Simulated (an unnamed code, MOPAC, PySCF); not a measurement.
Dimer: CH4O (SMILES CO) (first 6 atoms) with CH5N (SMILES CN); geometry from B3LYP-D3(BJ)/def2-TZVP, rigid monomers moved along the line of their centres of mass till H6···N8 is 2.64 Å.
(charge 0, multiplicity 1):
| atom | x (Å) | y (Å) | z (Å) |
|---|---|---|---|
| C | 0.7367 | 0.2766 | 0.2620 |
| O | 0.5017 | -0.9136 | 0.9811 |
| H | -0.1938 | 0.7666 | -0.0550 |
| H | 1.3031 | 0.0207 | -0.6346 |
| H | 1.3266 | 1.0048 | 0.8358 |
| H | 0.0076 | -0.6872 | 1.7961 |
| C | 0.3944 | 0.1056 | 5.0285 |
| N | -0.8180 | -0.1725 | 4.2502 |
| H | 0.9008 | 0.9712 | 4.6009 |
| H | 1.0728 | -0.7430 | 4.9432 |
| H | 0.2131 | 0.3020 | 6.0910 |
| H | -1.4594 | 0.6109 | 4.2826 |
| H | -1.3110 | -0.9759 | 4.6222 |

Counterpoise-corrected where a basis set is named; no monomer relaxation. Rows marked so take none.

Cores are frozen in the correlated methods. Rows in 3-21G, 6-311+G**, 6-31G* carry no dispersion term and start afresh at each structure (6-31G* with six Cartesian d functions). The state that PM3, PM6, PM7 reach isn't checked; PM7 holds dispersion and hydrogen-bond terms.

Programs: the unnamed code with Gaussian orbitals; MOPAC for PM3, PM6, PM7 (differences of heats of formation); PySCF for 3-21G rows, 6-311+G** rows, 6-31G* rows, the dispersion terms.

Other levels give for the interaction energy: PBE/def2-TZVPPD -18.3; B3LYP/def2-TZVPPD -16.1; B3LYP-D3(BJ)/def2-TZVPPD -19.7; wB97M-V/def2-TZVPPD -19.1; CCSD(T)/aug-cc-pVDZ -18.6 kJ/mol.

Q: What do these common cheap choices give for the same quantity: PM3, PM6, PM7, HF/3-21G (no counterpoise), HF/6-31G*, BP86/6-31G* (no counterpoise), B3LYP/3-21G (no counterpoise), B3LYP/6-311+G** (no counterpoise)?

A: PM3 -5.4; PM6 -11.7; PM7 -20.5; HF/3-21G (no counterpoise) -27.4; HF/6-31G* -17.5; BP86/6-31G* (no counterpoise) -22.0; B3LYP/3-21G (no counterpoise) -32.1; B3LYP/6-311+G** (no counterpoise) -18.8 kJ/mol. They span -32.1 to -5.4 kJ/mol.
